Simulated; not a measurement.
Pulling on the Al1–H2 bond in AlH (multiplicity 1 held). Energies count from the point at 1.662 Å.


R- and RO- levels are restricted; in cc, def2 and unpolarised 6-31G sets they are followed outwards from rest. Full CI gives the lowest state of the spin. Curves can end on different states.

Cores are frozen in the correlated methods.

Programs: an electronic-structure code (Gaussian orbitals). Values without a source in brackets are computed.

Estimate the energy at R = 6.648 Å that FCI/cc-pV(T+d)Z returns for this input.

72.2 kcal/mol

What energy at R = 6.648 Å does R-r2SCAN/cc-pV(T+d)Z give?

96.2 kcal/mol

What is the computed energy at R = 6.648 Å (R-HF/cc-pV(T+d)Z)?

134.9 kcal/mol

Doubts at one or more of the structures used: a restricted determinant that unrestricted orbitals would lower (R-HF/cc-pV(T+d)Z, R-r2SCAN/cc-pV(T+d)Z).

The program is a quantum-chemistry and plane-wave code.
